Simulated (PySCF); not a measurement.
C2H5S as the carbanion C[CH-]S (SMILES; not the ethanethiolate isomer), charge -1, singlet, geometry from GFN2-xTB (in this run its highest filled SCF level lies above zero, so its values depend strongly on the basis, on diffuse functions most of all). Base run: B3LYP/6-31G (PySCF).

Geometry (Å):
```xyz
8

C      1.5243     0.5609     0.3149
C      0.0445     0.8768     0.1002
S     -0.8554    -0.6717    -0.2365
H     -1.4428    -0.7854     0.9750
H     -0.0424     1.4220    -0.8709
H      2.0535     1.5010     0.5244
H      1.6460    -0.0891     1.1894
H      2.0584     0.0733    -0.5243
```
Charge -1, spin multiplicity 1.
All else is at PySCF's defaults.
Base energy -477.28069 Eh.

The base run was repeated with changes; each row names its change, and settings that it needs were set with it.

```json
[
 {"change": "base", "ΔE vs base (eV)": "0.00", "<S^2>": "0.000", "SCF cycles": "10"},
 {"change": "charge = -1; multiplicity = 3", "ΔE vs base (eV)": "3.38", "<S^2>": "2.004", "SCF cycles": "12"},
 {"change": "charge = 0; multiplicity = 2; reference = restricted open-shell", "ΔE vs base (eV)": "0.14", "<S^2>": "0.750", "SCF cycles": "9"},
 {"change": "charge = -1; multiplicity = 5", "ΔE vs base (eV)": "9.39", "<S^2>": "6.004", "SCF cycles": "11"},
 {"change": "charge = 0; multiplicity = 4", "ΔE vs base (eV)": "6.00", "<S^2>": "3.754", "SCF cycles": "12"},
 {"change": "reference = unrestricted", "ΔE vs base (eV)": "0.00", "<S^2>": "0.000", "SCF cycles": "10"},
 {"change": "charge = -2; multiplicity = 2", "ΔE vs base (eV)": "9.12", "<S^2>": "0.754", "SCF cycles": "13"},
 {"change": "charge = 0; multiplicity = 2", "ΔE vs base (eV)": "0.12", "<S^2>": "0.753", "SCF cycles": "10"},
 {"change": "charge = 1; multiplicity = 1", "ΔE vs base (eV)": "9.36", "<S^2>": "0.000", "SCF cycles": "12"},
 {"change": "charge = -2; multiplicity = 2; reference = restricted open-shell", "ΔE vs base (eV)": "(withheld)", "<S^2>": "0.750", "SCF cycles": "12"}
]
```

### Question
Some entries are withheld; supply them.

### Answer

- charge = -2; multiplicity = 2; reference = restricted open-shell, ΔE vs base (eV): 9.14

Open shells are given as the SCF converged; they aren't shown to be the lowest states, and a large step between rows can be another state.

All states are at the same geometry, so the differences are vertical. Another spin state of an ion may lie lower. Anions depend strongly on diffuse functions, and one that lies above the neutral species isn't bound at this level. A row whose <S^2> is well above S(S+1) is a mixture of spin states.
